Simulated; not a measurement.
Candidate structures of SiC, relaxed level by level: 2H-SiC; SiC (P6₃mc, No. 186, 12 atoms in the cell); SiC (model structure, started from the CsCl type, Pm-3m, No. 221, 2 atoms in the cell); SiC (model structure, started from the NiAs type, P6₃/mmc, No. 194, 4 atoms in the cell); SiC (model structure, started from the rocksalt type, Fm-3m, No. 225, 2 atoms in the cell). Levels: LDA (plane waves, PAW), PBE (PAW), PBEsol (plane waves, PAW), r²SCAN (plane waves, PAW), r²SCAN+rVV10 (plane waves, PAW).

**Question.** Rank the structures in energy at 0 K, level by level.

**Answer.** Lowest: LDA, SiC (P6₃mc, No. 186, 12 atoms in the cell) (within 10 meV/atom of 2H-SiC, too close to call); PBE, SiC (P6₃mc, No. 186, 12 atoms in the cell) (within 10 meV/atom of 2H-SiC, too close to call); PBEsol, SiC (P6₃mc, No. 186, 12 atoms in the cell) (within 10 meV/atom of 2H-SiC, too close to call); r²SCAN, SiC (P6₃mc, No. 186, 12 atoms in the cell) (within 10 meV/atom of 2H-SiC, too close to call); r²SCAN+rVV10, SiC (P6₃mc, No. 186, 12 atoms in the cell) (within 10 meV/atom of 2H-SiC, too close to call). Energies above the lowest of these candidates, meV/atom:

```tsv
structure	LDA	PBE	PBEsol	r²SCAN	r²SCAN+rVV10
SiC (P6₃mc, No. 186, 12 atoms in the cell)	0	0	0	0	0
2H-SiC	3	4	3	4	4
SiC (model structure, started from the rocksalt type, Fm-3m, No. 225, 2 atoms in the cell)	669	738	657	824	802
SiC (model structure, started from the NiAs type, P6₃/mmc, No. 194, 4 atoms in the cell)	725	783	709	851	832
SiC (model structure, started from the CsCl type, Pm-3m, No. 221, 2 atoms in the cell)	2076	2075	1996	2341	2315
```

Started from a published cell: SiC (P6₃mc, No. 186, 12 atoms in the cell), which is the 6H polytype (moissanite). 2H-SiC was started from the wurtzite prototype.

Static-lattice energies; unlike cells have unlike k meshes, which leaves some meV/atom of uncertainty, and other structures than these can lie lower.

Note: the relaxation could not lower the start's symmetry, so the cell can be a saddle point above a distorted one.

A model structure was made by putting elements into a prototype or built by hand; it is no filed structure, need not be a known phase, and can be a saddle point held by its symmetry.
